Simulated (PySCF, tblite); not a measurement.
# H2S2: protonation

What do calculations give for the protonation of H2S2 (`SS`)?

Programs: tblite 0.8.0 and PySCF 2.14.0, with routines of our own; each step states its level. All values are computed. Atoms count from 0.

### 1 The starting structure

4 atoms, charge 0, multiplicity 1; geometry from: start built from the parent or by distance geometry.

### 2 Geometry optimisation with GFN2-xTB

Job settings and geometry (Å):

```
{"job": {"kind": "relax", "xc": "GFN2-xTB", "basis": "xTB"}, "charge": 0, "multiplicity": 1}
S     -0.949100     0.465400     0.434200
S      0.952600     0.483500    -0.461100
H     -1.745200    -0.480400    -0.235000
H      1.762200    -0.458900     0.216200
```

The run is started by

```bash
OMP_NUM_THREADS=1 python redox_run.py task.json out
```

One launch serves the whole session: the jobs run in the order shown.

Standard output:

```text
step      E/eV     max force
  0    -204.19968    1.197
  1    -204.24741    0.934
  2    -204.31450    0.844
  3    -204.33503    0.691
  4    -204.42498    0.628
  5    -204.43329    0.336
  6    -204.43823    0.030
  7    -204.43834    0.019
  8    -204.43836    0.018
  9    -204.43845    0.019
 10    -204.43859    0.022
 11    -204.43878    0.026
 12    -204.43891    0.024
 13    -204.43896    0.019
 14    -204.43898    0.015
 15    -204.43901    0.013
 16    -204.43903    0.008
```

Relaxation path:

```
step  energy from step 0 (eV)  largest force (eV/Å)
   0                   0.0000                1.1966
   1                  -0.0477                0.9345
   2                  -0.1148                0.8435
   3                  -0.1353                0.6913
   4                  -0.2253                0.6279
   5                  -0.2336                0.3363
   6                  -0.2386                0.0301
   7                  -0.2387                0.0193
   8                  -0.2387                0.0180
   9                  -0.2388                0.0186
  10                  -0.2389                0.0225
  11                  -0.2391                0.0263
  12                  -0.2392                0.0235
  13                  -0.2393                0.0188
  14                  -0.2393                0.0154
  15                  -0.2393                0.0130
  16                  -0.2394                0.0081
```

Close pairs (by a distance rule), those that changed most:

```csv
bond,before (Å),after (Å),change (Å)
S1–H3,1.415,1.340,-0.075
S0–H2,1.406,1.340,-0.066
S0–S1,2.102,2.045,-0.057
```

The next job starts from the end point, and lists it.

### 3 Harmonic vibrations with GFN2-xTB

Job settings and geometry (Å):

```
{"job": {"kind": "ir", "xc": "GFN2-xTB", "basis": "xTB"}, "charge": 0, "multiplicity": 1}
S     -0.883084     0.439504     0.499110
S      0.887970     0.451638    -0.523119
H     -1.537014    -0.451706    -0.258685
H      1.552595    -0.429890     0.236985
```

Standard output:

```text
mode    cm-1     km/mol
  1     326.1     32.49
  2     511.1      0.90
  3     796.7      8.93
  4     818.5      6.73
  5    2342.2     95.04
  6    2349.9    118.65
ZPE 42.734  H(298)-E 54.638  G(298)-E -21.144 kJ/mol  S 254.17 J/(mol K)
```

The strongest bands and the atoms that carry them (share of the mass-weighted mode):

```
cm⁻¹  km/mol             atoms
 326    32.5  H2 48 %, H3 48 %
 511     0.9  S1 50 %, S0 50 %
 797     8.9  H2 50 %, H3 45 %
 818     6.7  H3 51 %, H2 46 %
2342    95.0  H3 56 %, H2 41 %
2350   118.7  H2 56 %, H3 41 %
```

### 4 Optimising the geometry at PBE0-D3(BJ)/def2-SVP

Job settings and geometry (Å):

```
{"job": {"xc": "PBE0", "basis": "def2-SVP", "d3": "d3bj", "grid": 1, "kind": "geom"}, "charge": 0, "multiplicity": 1}
S     -0.883084     0.439504     0.499110
S      0.887970     0.451638    -0.523119
H     -1.537014    -0.451706    -0.258685
H      1.552595    -0.429890     0.236985
```

Standard output:

```text
step   0  E = -797.04840494  max force = 0.008379
step   1  E = -797.04895492  max force = 0.001764
step   2  E = -797.04897980  max force = 0.000297
step   3  E = -797.04898105  max force = 0.000075
optimisation converged
```

It took 1.8 s on 1 thread of Arm Neoverse V2, shared host.

Relaxation path:

| step | energy from step 0 (eV) | largest force component (eV/Å) |
| --- | --- | --- |
| 0 | 0.0000 | 0.4309 |
| 1 | -0.0150 | 0.0907 |
| 2 | -0.0156 | 0.0153 |
| 3 | -0.0157 | 0.0039 |

Close pairs (by a distance rule), those that changed most:

| bond | before (Å) | after (Å) | change (Å) |
| --- | --- | --- | --- |
| S0–S1 | 2.045 | 2.073 | +0.028 |
| S0–H2 | 1.340 | 1.355 | +0.015 |
| S1–H3 | 1.340 | 1.355 | +0.015 |

The end geometry stands in the next job.

| at the end point | value |
| --- | --- |
| point group (found at 0.08 Å tolerance) | C2 |
| rotational constants (GHz, main isotopes) | 144.8, 6.871, 6.868 |
| dipole moment (D) | 1.48 |

### 5 Harmonic vibrations (H2S2): PBE0-D3(BJ)/def2-SVP

Job settings and geometry (Å):

```
{"job": {"xc": "PBE0", "basis": "def2-SVP", "d3": "d3bj", "grid": 2, "kind": "hessian"}, "charge": 0, "multiplicity": 1}
S     -0.907523     0.460252     0.491330
S      0.906477     0.485054    -0.511434
H     -1.529709    -0.485823    -0.253559
H      1.551168    -0.449653     0.228680
```

Standard output:

```text
coarse grid: 4488 points
cycle   1  E = -796.9716080576  dE =  4.373e-02  |g| = 1.433e-01  |ddm| = 1.986e+00
cycle   2  E = -796.9763213408  dE = -4.713e-03  |g| = 1.022e-01  |ddm| = 3.724e-01
cycle   3  E = -796.9797955195  dE = -3.474e-03  |g| = 1.129e-02  |ddm| = 1.540e-01
cycle   4  E = -796.9798283902  dE = -3.287e-05  |g| = 4.678e-03  |ddm| = 1.916e-02
cycle   5  E = -796.9798351961  dE = -6.806e-06  |g| = 4.648e-04  |ddm| = 5.319e-03
final grid: 34240 points
cycle   6  E = -797.0489968381  dE = -7.287e-06  |g| = 2.814e-03  |ddm| = 1.870e-02
cycle   7  E = -797.0489977355  dE = -8.974e-07  |g| = 2.123e-03  |ddm| = 7.581e-03
cycle   8  E = -797.0489990366  dE = -1.301e-06  |g| = 2.379e-04  |ddm| = 3.300e-03
cycle   9  E = -797.0489990548  dE = -1.822e-08  |g| = 1.047e-05  |ddm| = 2.757e-04
cycle  10  E = -797.0489990548  dE = -4.638e-11  |g| = 2.671e-06  |ddm| = 3.083e-05
converged SCF energy = -797.0489990548

mode    cm-1
  1     438.1
  2     512.0
  3     892.1
  4     895.4
  5    2665.4
  6    2668.6
ZPE 48.279  H(298)-E 59.770  G(298)-E -15.399 kJ/mol  S 252.12 J/(mol K)
```

It took 6 s on 1 thread of Arm Neoverse V2, shared host; peak memory 0.56 GiB.

Zero-point energy 48.28 kJ/mol (xTB gave 42.73).

### 6 Single point (H₂S₂): wB97X-D3(BJ)/def2-TZVP

Geometry: PBE0-D3(BJ)/def2-SVP.

Job settings and geometry (Å):

```
{"job": {"kind": "sp", "xc": "wB97X", "basis": "def2-TZVP", "d3": "d3bj", "grid": 2}, "charge": 0, "multiplicity": 1}
S     -0.907523     0.460252     0.491330
S      0.906477     0.485054    -0.511434
H     -1.529709    -0.485823    -0.253559
H      1.551168    -0.449653     0.228680
```

Standard output:

```text
coarse grid: 4488 points
cycle   1  E = -797.6096281298  dE = -1.534e-02  |g| = 2.321e-01  |ddm| = 1.559e+00
cycle   2  E = -797.6264775572  dE = -1.685e-02  |g| = 1.019e-01  |ddm| = 2.507e-01
cycle   3  E = -797.6290843652  dE = -2.607e-03  |g| = 1.559e-02  |ddm| = 7.285e-02
cycle   4  E = -797.6292131408  dE = -1.288e-04  |g| = 4.493e-03  |ddm| = 1.883e-02
cycle   5  E = -797.6292259404  dE = -1.280e-05  |g| = 8.730e-04  |ddm| = 7.284e-03
cycle   6  E = -797.6292264790  dE = -5.386e-07  |g| = 2.055e-04  |ddm| = 1.733e-03
final grid: 34240 points
cycle   7  E = -797.6358244593  dE = -8.552e-06  |g| = 1.583e-03  |ddm| = 1.015e-02
cycle   8  E = -797.6358248095  dE = -3.502e-07  |g| = 8.805e-04  |ddm| = 1.721e-03
cycle   9  E = -797.6358249206  dE = -1.110e-07  |g| = 7.502e-05  |ddm| = 7.203e-04
cycle  10  E = -797.6358249227  dE = -2.100e-09  |g| = 2.936e-05  |ddm| = 1.411e-04
converged SCF energy = -797.6358249227
```

It took 0.8 s on 1 thread of Arm Neoverse V2, shared host.

### 7 Relaxing the molecule with GFN2-xTB

This step treats H3S2+, `S[SH2+]`.

Job settings and geometry (Å):

```
{"job": {"kind": "relax", "xc": "GFN2-xTB", "basis": "xTB"}, "charge": 1, "multiplicity": 1}
S     -0.891300     0.454100     0.486000
S      0.895700     0.493700    -0.534400
H     -1.512300    -0.493400    -0.250400
H      1.548700    -0.435000     0.208100
H     -1.469700     1.632400     0.045500
```

Standard output:

```text
step      E/eV     max force
  0    -204.83131    0.886
  1    -204.85850    0.616
  2    -204.90156    0.532
  3    -204.91366    0.479
  4    -204.93294    0.416
  5    -204.93915    0.204
  6    -204.94105    0.156
  7    -204.94183    0.149
  8    -204.94310    0.123
  9    -204.94454    0.184
 10    -204.94640    0.195
 11    -204.94773    0.130
 12    -204.94845    0.081
 13    -204.94882    0.094
 14    -204.94929    0.100
 15    -204.95029    0.162
 16    -204.95199    0.211
 17    -204.95400    0.177
 18    -204.95545    0.117
 19    -204.95642    0.110
 20    -204.95745    0.132
 21    -204.95975    0.206
 22    -204.96227    0.237
 23    -204.96330    0.140
 24    -204.96346    0.159
 25    -204.96438    0.015
 26    -204.96442    0.019
 27    -204.96446    0.030
 28    -204.96449    0.035
 29    -204.96457    0.033
 30    -204.96462    0.018
 31    -204.96463    0.007
```

Relaxation path:

```csv
step,energy from step 0 (eV),largest force (eV/Å)
0,0.0000,0.8861
1,-0.0272,0.6159
2,-0.0702,0.5315
3,-0.0823,0.4788
4,-0.1016,0.4157
5,-0.1078,0.2038
6,-0.1097,0.1559
7,-0.1105,0.1486
8,-0.1118,0.1228
9,-0.1132,0.1835
10,-0.1151,0.1952
11,-0.1164,0.1305
12,-0.1171,0.0808
13,-0.1175,0.0939
14,-0.1180,0.1004
15,-0.1190,0.1624
16,-0.1207,0.2109
17,-0.1227,0.1773
18,-0.1241,0.1170
19,-0.1251,0.1101
20,-0.1261,0.1320
21,-0.1284,0.2058
22,-0.1310,0.2373
23,-0.1320,0.1401
24,-0.1321,0.1593
25,-0.1331,0.0153
26,-0.1331,0.0190
27,-0.1332,0.0303
28,-0.1332,0.0347
29,-0.1333,0.0330
30,-0.1333,0.0175
31,-0.1333,0.0066
```

Close pairs (by a distance rule), those that changed most:

| bond | before (Å) | after (Å) | change (Å) |
| --- | --- | --- | --- |
| S0–S1 | 2.058 | 2.081 | +0.023 |
| S0–H4 | 1.385 | 1.362 | -0.023 |
| S1–H3 | 1.357 | 1.339 | -0.017 |
| S0–H2 | 1.351 | 1.362 | +0.011 |

The end geometry stands in the next job.

### 8 Harmonic vibrations with GFN2-xTB

Job settings and geometry (Å):

```
{"job": {"kind": "ir", "xc": "GFN2-xTB", "basis": "xTB"}, "charge": 1, "multiplicity": 1}
S     -0.866653     0.318666     0.492266
S      0.862247     0.271657    -0.664907
H     -1.722611    -0.329329    -0.345624
H      1.644113    -0.151903     0.336755
H     -1.345949     1.542693     0.136361
```

Standard output:

```text
mode    cm-1     km/mol
  1     139.7     88.96
  2     461.1      0.38
  3     675.9     15.75
  4     719.6      2.39
  5     875.4      9.50
  6    1087.7      5.65
  7    2214.7     12.59
  8    2217.8     12.80
  9    2381.6     24.77
ZPE 64.440  H(298)-E 77.584  G(298)-E -3.204 kJ/mol  S 270.96 J/(mol K)
```

The strongest bands and the atoms that carry them (share of the mass-weighted mode):

| cm⁻¹ | km/mol | atoms |
| --- | --- | --- |
| 140 | 89.0 | H3 63 %, H4 17 %, H2 17 % |
| 676 | 15.8 | H3 33 %, H4 31 %, H2 31 % |
| 720 | 2.4 | H2 48 %, H4 47 % |
| 875 | 9.5 | H3 61 %, H4 16 %, H2 16 % |
| 1088 | 5.7 | H4 48 %, H2 48 % |
| 2215 | 12.6 | H2 54 %, H4 43 % |
| 2218 | 12.8 | H4 54 %, H2 43 % |
| 2382 | 24.8 | H3 97 % |

### 9 Geometry optimisation at PBE0-D3(BJ)/def2-SVP

This step treats H3S2+, `S[SH2+]`.

Job settings and geometry (Å):

```
{"job": {"xc": "PBE0", "basis": "def2-SVP", "d3": "d3bj", "grid": 1, "kind": "geom"}, "charge": 1, "multiplicity": 1}
S     -0.866653     0.318666     0.492266
S      0.862247     0.271657    -0.664907
H     -1.722611    -0.329329    -0.345624
H      1.644113    -0.151903     0.336755
H     -1.345949     1.542693     0.136361
```

Standard output:

```text
step   0  E = -797.33201043  max force = 0.012020
step   1  E = -797.33257436  max force = 0.004356
step   2  E = -797.33264216  max force = 0.000346
step   3  E = -797.33264293  max force = 0.000153
optimisation converged
```

It took 2.1 s on 1 thread of Arm Neoverse V2, shared host.

The steps of the relaxation:

| step | energy from step 0 (eV) | largest force component (eV/Å) |
| --- | --- | --- |
| 0 | 0.0000 | 0.6181 |
| 1 | -0.0153 | 0.2240 |
| 2 | -0.0172 | 0.0178 |
| 3 | -0.0172 | 0.0079 |

Close pairs (by a distance rule), those that changed most:

```
 bond  before (Å)  after (Å)  change (Å)
S1–H3       1.339      1.357      +0.018
S0–S1       2.081      2.086      +0.006
S0–H2       1.362      1.366      +0.004
S0–H4       1.362      1.366      +0.004
```

The final coordinates are the input of the step that follows.

```
                         at the end point                 value
  point group (found at 0.08 Å tolerance)                    Cs
rotational constants (GHz, main isotopes)  95.871, 6.616, 6.514
```

### 10 Harmonic vibrations (H3S2+): PBE0-D3(BJ)/def2-SVP

Job settings and geometry (Å):

```
{"job": {"xc": "PBE0", "basis": "def2-SVP", "d3": "d3bj", "grid": 2, "kind": "hessian"}, "charge": 1, "multiplicity": 1}
S     -0.829900     0.324419     0.492794
S      0.847470     0.275166    -0.747141
H     -1.738554    -0.352222    -0.269835
H      1.629275    -0.152240     0.276311
H     -1.334575     1.558626     0.198356
```

Standard output:

```text
coarse grid: 5112 points
cycle   1  E = -797.2315538292  dE =  4.236e-01  |g| = 2.879e-01  |ddm| = 2.081e+00
cycle   2  E = -797.2298251405  dE =  1.729e-03  |g| = 3.151e-01  |ddm| = 8.558e-01
cycle   3  E = -797.2622063517  dE = -3.238e-02  |g| = 4.021e-02  |ddm| = 4.607e-01
cycle   4  E = -797.2626748407  dE = -4.685e-04  |g| = 1.012e-02  |ddm| = 6.277e-02
cycle   5  E = -797.2627047795  dE = -2.994e-05  |g| = 2.446e-03  |ddm| = 1.471e-02
cycle   6  E = -797.2627068042  dE = -2.025e-06  |g| = 2.801e-04  |ddm| = 3.084e-03
final grid: 39608 points
cycle   7  E = -797.3326604130  dE = -8.764e-06  |g| = 3.555e-03  |ddm| = 2.085e-02
cycle   8  E = -797.3326617225  dE = -1.309e-06  |g| = 2.802e-03  |ddm| = 8.762e-03
cycle   9  E = -797.3326639735  dE = -2.251e-06  |g| = 2.549e-04  |ddm| = 3.858e-03
cycle  10  E = -797.3326639933  dE = -1.985e-08  |g| = 5.515e-05  |ddm| = 3.677e-04
cycle  11  E = -797.3326639943  dE = -9.654e-10  |g| = 1.727e-05  |ddm| = 9.825e-05
cycle  12  E = -797.3326639944  dE = -9.391e-11  |g| = 1.495e-06  |ddm| = 2.231e-05
converged SCF energy = -797.3326639944

mode    cm-1
  1     227.7
  2     472.8
  3     759.4
  4     831.6
  5     974.6
  6    1197.3
  7    2604.1
  8    2618.1
  9    2683.7
ZPE 73.985  H(298)-E 86.479  G(298)-E 7.097 kJ/mol  S 266.25 J/(mol K)
```

It took 9.3 s on 1 thread of Arm Neoverse V2, shared host; peak memory 0.64 GiB.

Zero-point energy 73.98 kJ/mol (xTB gave 64.44).

### 11 Single point (H3S2+): wB97X-D3(BJ)/def2-TZVP

Geometry: PBE0-D3(BJ)/def2-SVP.

Job settings and geometry (Å):

```
{"job": {"kind": "sp", "xc": "wB97X", "basis": "def2-TZVP", "d3": "d3bj", "grid": 2}, "charge": 1, "multiplicity": 1}
S     -0.829900     0.324419     0.492794
S      0.847470     0.275166    -0.747141
H     -1.738554    -0.352222    -0.269835
H      1.629275    -0.152240     0.276311
H     -1.334575     1.558626     0.198356
```

Standard output:

```text
coarse grid: 5112 points
cycle   1  E = -797.8552262822  dE =  4.088e-01  |g| = 4.144e-01  |ddm| = 1.628e+00
cycle   2  E = -797.9004125359  dE = -4.519e-02  |g| = 2.750e-01  |ddm| = 5.890e-01
cycle   3  E = -797.9174351802  dE = -1.702e-02  |g| = 4.034e-02  |ddm| = 2.299e-01
cycle   4  E = -797.9178136851  dE = -3.785e-04  |g| = 1.163e-02  |ddm| = 4.134e-02
cycle   5  E = -797.9178549434  dE = -4.126e-05  |g| = 2.958e-03  |ddm| = 1.230e-02
cycle   6  E = -797.9178589329  dE = -3.989e-06  |g| = 9.057e-04  |ddm| = 3.882e-03
final grid: 39608 points
cycle   7  E = -797.9251151961  dE = -1.150e-05  |g| = 2.131e-03  |ddm| = 1.161e-02
cycle   8  E = -797.9251158268  dE = -6.308e-07  |g| = 1.182e-03  |ddm| = 2.149e-03
cycle   9  E = -797.9251160261  dE = -1.993e-07  |g| = 8.126e-05  |ddm| = 8.901e-04
cycle  10  E = -797.9251160287  dE = -2.539e-09  |g| = 3.078e-05  |ddm| = 1.496e-04
converged SCF energy = -797.9251160287
```

It took 1 s on 1 thread of Arm Neoverse V2, shared host.

### 12 Protonation: wB97X-D3(BJ)/def2-TZVP

This step combines the energies above: geometries from PBE0-D3(BJ)/def2-SVP, zero-point and thermal terms from PBE0-D3(BJ)/def2-SVP.

Job settings and geometry (Å):

```
{"job": {"kind": "pa", "geom": {"xc": "PBE0", "basis": "def2-SVP", "d3": "d3bj", "grid": 1}, "hess": 1, "level": {"xc": "wB97X", "basis": "def2-TZVP", "d3": "d3bj"}}, "charge": 0, "multiplicity": 1}
S     -0.907523     0.460252     0.491330
S      0.906477     0.485054    -0.511434
H     -1.529709    -0.485823    -0.253559
H      1.551168    -0.449653     0.228680
```

Output (the driver's rows laid out field by field):

```text
protonation site by site, wB97X-D3(BJ)/def2-TZVP // PBE0-D3(BJ)/def2-SVP

row 1
  formula                 H3S2
  charge                  1
  multiplicity            1
  smiles                  S[SH2+]
  kept                    yes
  pieces                  1
  point_group             Cs
  atom                    0
  element                 S
  electronic              759.53
  enthalpy                739.02
  free_energy             710.75
  share_gas               1.0
```

Energy given off on adding a proton (kJ/mol, gas phase, 298 K for the thermal columns):

```csv
site,product,electronic,enthalpy,free energy
S0,S[SH2+],759.5,739.0,710.8
```

### 13 Single point (H2S2): wavefunction

Geometry: PBE0-D3(BJ)/def2-SVP.

Job settings and geometry (Å):

```
{"job": {"kind": "sp", "xc": "CCSD(T)", "basis": "ma-def2-TZVP", "grid": 2}, "charge": 0, "multiplicity": 1}
S     -0.907523     0.460252     0.491330
S      0.906477     0.485054    -0.511434
H     -1.529709    -0.485823    -0.253559
H      1.551168    -0.449653     0.228680
```

Level: wavefunction single point, frozen core, gas phase.

Standard output:

```text
final grid: 34240 points
cycle   1  E = -796.2208731359  dE = -2.078e-03  |g| = 2.596e-01  |ddm| = 1.493e+00
cycle   2  E = -796.2461072104  dE = -2.523e-02  |g| = 8.897e-02  |ddm| = 2.555e-01
cycle   3  E = -796.2487594642  dE = -2.652e-03  |g| = 2.711e-02  |ddm| = 8.722e-02
cycle   4  E = -796.2492604843  dE = -5.010e-04  |g| = 6.331e-03  |ddm| = 4.364e-02
cycle   5  E = -796.2492908738  dE = -3.039e-05  |g| = 1.600e-03  |ddm| = 1.257e-02
cycle   6  E = -796.2492924144  dE = -1.541e-06  |g| = 4.533e-04  |ddm| = 2.851e-03
cycle   7  E = -796.2492925632  dE = -1.488e-07  |g| = 1.602e-04  |ddm| = 8.822e-04
cycle   8  E = -796.2492925846  dE = -2.143e-08  |g| = 4.884e-05  |ddm| = 3.308e-04
cycle   9  E = -796.2492925885  dE = -3.955e-09  |g| = 1.413e-05  |ddm| = 1.844e-04
converged SCF energy = -796.2492925885
E(HF, exact integrals) = -796.2493717525
E(MP2) = -796.5949527764
E(CCSD) = -796.6339586575
E(CCSD(T)) = -796.6513258929
T1 diagnostic = 0.0110
```

Run time: 12 s. Hardware: 1 thread of Arm Neoverse V2, shared host; peak memory 0.53 GiB.

### 14 Single point (H₃S₂+): wavefunction

Geometry: PBE0-D3(BJ)/def2-SVP.

Job settings and geometry (Å):

```
{"job": {"kind": "sp", "xc": "CCSD(T)", "basis": "ma-def2-TZVP", "grid": 2}, "charge": 1, "multiplicity": 1}
S     -0.829900     0.324419     0.492794
S      0.847470     0.275166    -0.747141
H     -1.738554    -0.352222    -0.269835
H      1.629275    -0.152240     0.276311
H     -1.334575     1.558626     0.198356
```

With the program's defaults for keys left out, this is: wavefunction single point, frozen core, gas phase.

Standard output:

```text
final grid: 39608 points
cycle   1  E = -796.4573881001  dE =  4.163e-01  |g| = 4.400e-01  |ddm| = 1.556e+00
cycle   2  E = -796.5259365906  dE = -6.855e-02  |g| = 1.940e-01  |ddm| = 5.421e-01
cycle   3  E = -796.5353360094  dE = -9.399e-03  |g| = 4.213e-02  |ddm| = 1.737e-01
cycle   4  E = -796.5362822810  dE = -9.463e-04  |g| = 1.283e-02  |ddm| = 4.860e-02
cycle   5  E = -796.5363850919  dE = -1.028e-04  |g| = 3.590e-03  |ddm| = 1.605e-02
cycle   6  E = -796.5363941560  dE = -9.064e-06  |g| = 9.401e-04  |ddm| = 6.352e-03
cycle   7  E = -796.5363947218  dE = -5.657e-07  |g| = 2.735e-04  |ddm| = 1.712e-03
cycle   8  E = -796.5363947910  dE = -6.920e-08  |g| = 8.206e-05  |ddm| = 6.136e-04
cycle   9  E = -796.5363947980  dE = -7.011e-09  |g| = 2.763e-05  |ddm| = 1.983e-04
converged SCF energy = -796.5363947980
E(HF, exact integrals) = -796.5364657490
E(MP2) = -796.8767752088
E(CCSD) = -796.9197962112
E(CCSD(T)) = -796.9364590314
T1 diagnostic = 0.0123
```

Wall time 15 s (1 thread of Arm Neoverse V2, shared host); peak memory 0.68 GiB.

### 15 Protonation: CCSD(T)/ma-def2-TZVP

This step combines the energies above: geometries from PBE0-D3(BJ)/def2-SVP, zero-point and thermal terms from PBE0-D3(BJ)/def2-SVP.

Job settings and geometry (Å):

```
{"job": {"kind": "pa", "geom": {"xc": "PBE0", "basis": "def2-SVP", "d3": "d3bj", "grid": 1}, "hess": 1, "level": {"xc": "CCSD(T)", "basis": "ma-def2-TZVP"}}, "charge": 0, "multiplicity": 1}
S     -0.907523     0.460252     0.491330
S      0.906477     0.485054    -0.511434
H     -1.529709    -0.485823    -0.253559
H      1.551168    -0.449653     0.228680
```

Output (the driver's rows laid out field by field):

```text
protonation site by site, CCSD(T)/ma-def2-TZVP // PBE0-D3(BJ)/def2-SVP

row 1
  formula                 H3S2
  charge                  1
  multiplicity            1
  smiles                  S[SH2+]
  kept                    yes
  pieces                  1
  point_group             Cs
  atom                    0
  element                 S
  electronic              748.62
  enthalpy                728.11
  free_energy             699.83
  share_gas               1.0
```

It took 27 s on 1 thread of Arm Neoverse V2, shared host; peak memory 0.68 GiB.

Energy given off on adding a proton (kJ/mol, gas phase, 298 K for the thermal columns):

| site | product | electronic | enthalpy | free energy |
| --- | --- | --- | --- | --- |
| S0 | S[SH2+] | 748.6 | 728.1 | 699.8 |

(Continued in part 2 of 2.)
